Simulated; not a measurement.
**CH4ClSi: structure from calculated spectroscopic constants**

These gas-phase data were calculated for one isomer of CH4ClSi at B3LYP-D3(BJ)/def2-SVP (harmonic, unscaled wavenumbers; equilibrium rotational constants with average atomic masses):

| Quantity | Value |
| --- | --- |
| rotational constants | 17.54, 3.821, 3.257 GHz |
| all wavenumbers above 1500 cm⁻¹ | 3137, 3117, 3025, 2162 |
| dipole moment | 1.95 D (PBE0/def2-TZVPD) |

Candidates:

(1) `[CH2][SiH2]Cl`, a doublet
(2) `C[SiH]Cl`, a doublet

Which structure fits?

Candidate (2). 1 mode lies between 2000 and 2380 cm⁻¹, one for each Si–H bond, while (1) has 2.

The same quantities for all candidates:

```
     rotational constants (GHz)  wavenumbers above 1500 cm⁻¹  dipole (D)  E above the lowest, B3LYP-D3(BJ)/def2-SVP (kcal/mol)
(1)         16.61, 3.897, 3.355       3232, 3128, 2249, 2244        1.88                                                  12.7
(2)         17.54, 3.821, 3.257       3137, 3117, 3025, 2162        1.95                                                   0.0
```

Each candidate is one conformer. Open shells are spin-unrestricted. Programs: an electronic-structure code.

Cost: 6 timed runs behind this (inputs of 7 atoms) took 9.9 to 86 s of wall time each (median 25 s), on one thread of AMD EPYC 7R43 (Zen 3). Launch command: `dft run input.yaml --threads 1 --pin off --max-ram 2610MiB --events-out events.jsonl --progress --plain --runs-dir runs`. The hosts were shared with other jobs. The program was a development build.
